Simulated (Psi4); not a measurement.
# C4H9Cl (1-chlorobutane): CCSD(T)/6-31G(d) (spherical functions)

What is the energy change on altering one bond length of C4H9Cl (1-chlorobutane) at CCSD(T)/6-31G* (spherical functions)? 

The results are computed with Psi4 1.11.

## Step 1: The system as given

The species is C4H9Cl (14 atoms), meant as a singlet with charge 0. SMILES: `CCCCCl`. Geometry: relaxed at PBE0-D4/def2-TZVP. This is one conformer, not always the lowest.

Bond lengths: C1–C2 1.518 Å, C2–C3 1.519 Å, C3–C4 1.510 Å, C4–Cl5 1.790 Å, C1–H6 1.094 Å, C1–H7 1.093 Å, C1–H8 1.092 Å, C2–H9 1.094 Å, C2–H10 1.096 Å, C3–H11 1.095 Å, C3–H12 1.098 Å, C4–H13 1.091 Å, C4–H14 1.089 Å. Some angles: C1–C2–C3 112.5°, C2–C3–C4 114.4°, C3–C4–Cl5 112.2°, C1–C2–H9 109.9°, C1–C2–H10 109.8°, C3–C2–H9 109.1°, C3–C2–H10 109.1°, C2–C1–H6 111.4°, C2–C1–H7 111.1°, C2–C1–H8 111.4°.

## Step 2: The energy at CCSD(T)/6-31G(d) (spherical functions)

Contents of c4h9cl.inp:

```
memory 1.6 GB

molecule {
  0 1
  C     -2.88069850     1.43524699     1.83700277
  C     -1.16992944     0.77195312    -0.36887454
  C      1.04539649    -0.87588806     0.41592872
  C      2.78507836    -1.60910180    -1.72494201
  Cl     4.39021173     1.06108122    -3.04245906
  H     -3.66569074    -0.26210501     2.71761514
  H     -1.84493962     2.47043896     3.29492647
  H     -4.46126544     2.61745966     1.23493602
  H     -0.45032174     2.50029664    -1.24476260
  H     -2.25954553    -0.21013755    -1.83208948
  H      2.14578401     0.06916398     1.89180482
  H      0.33561536    -2.63805767     1.24948691
  H      1.74913050    -2.48234424    -3.27829688
  H      4.25660810    -2.90318625    -1.09585218
  units au
  symmetry c1
  no_reorient
  no_com
}

set puream true
set e_convergence 1e-09
set d_convergence 1e-08
set scf_type pk
set num_frozen_docc 9

E, wfn = energy('ccsd(t)/6-31G*', return_wfn=True)
print_variables()
```

Launch:

```
psi4 -n 1 c4h9cl.inp c4h9cl.out
```

c4h9cl.out:

```text
[...]
  Running in c1 symmetry.
[...]
  Nuclear repulsion =  225.422265244858664
[...]
  Multiplicity = 1
[...]
  Nalpha       = 25
  Nbeta        = 25
[...]
    Number of basis functions: 92
[...]
   @RHF iter   1:  -616.09768314426003   -5.66872e-01   4.07750e-03 ADIIS/DIIS
[...]
   @RHF iter  11:  -616.19746393865285   -5.00222e-12   5.73124e-09 DIIS
[...]
    Orbital Energies [Eh]
    ---------------------
    Doubly Occupied:
       1A   -104.797623     2A    -11.287861     3A    -11.233301
       4A    -11.221567     5A    -11.214063     6A    -10.537303
       7A     -8.005797     8A     -8.002608     9A     -8.002554
      10A     -1.143178    11A     -1.064296    12A     -0.973174
      13A     -0.863095    14A     -0.796999    15A     -0.654766
      16A     -0.631233    17A     -0.605840    18A     -0.577553
      19A     -0.542293    20A     -0.511144    21A     -0.497489
      22A     -0.481668    23A     -0.473477    24A     -0.427577
      25A     -0.424774
[...]
  @RHF Final Energy:  -616.19746393865285
   => Energetics <=
    Nuclear Repulsion Energy =            225.4222652448586643
    One-Electron Energy =               -1293.2969948117215608
    Two-Electron Energy =                 451.6772656282099661
    Total Energy =                       -616.1974639386529589
[...]
 Multipole Moments:
 ------------------------------------------------------------------------------------
     Multipole            Electronic (a.u.)      Nuclear  (a.u.)        Total (a.u.)
 ------------------------------------------------------------------------------------
 L = 1.  Multiply by 2.5417464519 to convert [e a0] to [Debye]
 Dipole X            :        -69.6275734           69.1180558           -0.5095176
 Dipole Y            :        -16.1615332           15.5331708           -0.6283624
 Dipole Z            :         48.2375974          -47.8293462            0.4082512
 Magnitude           :                                                    0.9061548
[...]
      * MP2 total energy                      = -616.846803722611980
[...]
      * CCSD total energy                     = -616.910528811112272
[...]
      * CCSD(T) total energy                  = -616.930123392980818
[...]
```

Wall time 2.7 min (1 thread of Intel Xeon at 2.50GHz (Skylake/Cascade Lake), shared host); peak memory 0.61 GiB.

## Step 3: The distorted shape

Contents of calc.py:

```python
import psi4

psi4.set_memory('1600 MB')
psi4.set_num_threads(1)
psi4.set_output_file('run.log', False)

geom = psi4.geometry("""
0 1
C     -1.399775     1.028971     0.832294
C     -0.494475     0.677971    -0.335006
C      0.677825    -0.194029     0.080294
C      1.598425    -0.582029    -1.052606
Cl     2.447825     0.830971    -1.749806
H     -1.939800    -0.138700     1.438100
H     -0.851675     1.576771     1.603794
H     -2.236175     1.654571     0.513694
H     -0.113675     1.592571    -0.798506
H     -1.071075     0.158271    -1.109306
H      1.260125     0.306071     0.861294
H      0.302225    -1.126529     0.521394
H      1.050225    -1.044129    -1.874606
H      2.377125    -1.266829    -0.719706
symmetry c1
no_reorient
no_com
""")

psi4.set_options(dict(basis='6-31G*', puream=True, e_convergence=1e-09, d_convergence=1e-08, scf_type='pk', num_frozen_docc=9))

e_tot = psi4.energy("ccsd(t)")
print(f'total energy {e_tot:.8f} hartree = {e_tot * 27.211386:.5f} eV')
```

Launch:

```
python calc.py
```

run.log:

```text
[...]
  Running in c1 symmetry.
[...]
  Nuclear repulsion =  224.315983995255266
[...]
  Multiplicity = 1
[...]
  Nalpha       = 25
  Nbeta        = 25
[...]
    Number of basis functions: 92
[...]
   @RHF iter   1:  -616.05308057921968   -7.04335e-01   4.03264e-03 ADIIS/DIIS
[...]
   @RHF iter  11:  -616.15573624191950   -6.36646e-12   7.14333e-09 DIIS
[...]
    Orbital Energies [Eh]
    ---------------------
    Doubly Occupied:
       1A   -104.798901     2A    -11.288974     3A    -11.252144
       4A    -11.234464     5A    -11.227243     6A    -10.538600
       7A     -8.007091     8A     -8.003906     9A     -8.003852
      10A     -1.144581    11A     -1.064274    12A     -0.969397
      13A     -0.856413    14A     -0.794685    15A     -0.652204
      16A     -0.633502    17A     -0.610439    18A     -0.562368
      19A     -0.545905    20A     -0.503919    21A     -0.492855
      22A     -0.484145    23A     -0.450099    24A     -0.428799
      25A     -0.424064
[...]
  @RHF Final Energy:  -616.15573624191950
   => Energetics <=
    Nuclear Repulsion Energy =            224.3159839952552659
    One-Electron Energy =               -1290.9977920656087917
    Two-Electron Energy =                 450.5260718284339987
    Total Energy =                       -616.1557362419196124
[...]
 Multipole Moments:
 ------------------------------------------------------------------------------------
     Multipole            Electronic (a.u.)      Nuclear  (a.u.)        Total (a.u.)
 ------------------------------------------------------------------------------------
 L = 1.  Multiply by 2.5417464519 to convert [e a0] to [Debye]
 Dipole X            :        -81.0794476           80.6579046           -0.4215429
 Dipole Y            :        -40.9850196           40.4852639           -0.4997557
 Dipole Z            :         61.0883213          -60.7749037            0.3134177
 Magnitude           :                                                    0.7250413
[...]
      * MP2 total energy                      = -616.808721709962470
[...]
      * CCSD total energy                     = -616.874812949785337
[...]
      * CCSD(T) total energy                  = -616.895242435686441
```

On the terminal:

```text
total energy -616.89524244 hartree = -16786.57456 eV
```

Run time: 2.8 min. Hardware: 1 thread of Intel Xeon at 2.50GHz (Skylake/Cascade Lake), shared host; peak memory 0.61 GiB.

## Step 4: Outcome

At CCSD(T)/6-31G* (spherical functions), 9 core orbitals frozen:

```
                                                         quantity          value
                                        first shape: total energy  -616.93012 Eh
                 first shape: HOMO energy (Hartree–Fock orbitals)      -11.56 eV
                 first shape: LUMO energy (Hartree–Fock orbitals)        5.52 eV
               first shape: HOMO–LUMO gap (Hartree–Fock orbitals)       17.07 eV
         first shape: correlation energy (9 core orbitals frozen)     -732.7 mEh
                                      first shape: (T) correction     -19.59 mEh
                                       first shape: T1 diagnostic          0.008
                                    distorted shape: total energy  -616.89524 Eh
             distorted shape: HOMO energy (Hartree–Fock orbitals)      -11.54 eV
             distorted shape: LUMO energy (Hartree–Fock orbitals)        5.49 eV
           distorted shape: HOMO–LUMO gap (Hartree–Fock orbitals)       17.02 eV
     distorted shape: correlation energy (9 core orbitals frozen)     -739.5 mEh
                                  distorted shape: (T) correction     -20.43 mEh
                                   distorted shape: T1 diagnostic          0.009
energy change with the C1–H6 bond stretched from 1.094 to 1.422 Å       0.949 eV
```

With the C1–H6 bond stretched from 1.094 to 1.422 Å the energy rises by 0.95 eV (21.9 kcal/mol). The first shape isn't relaxed at this level, so the change isn't measured from a minimum. The triples (first shape) make up 2.7 % of the correlation energy. The triples (distorted shape) make up 2.8 % of the correlation energy.
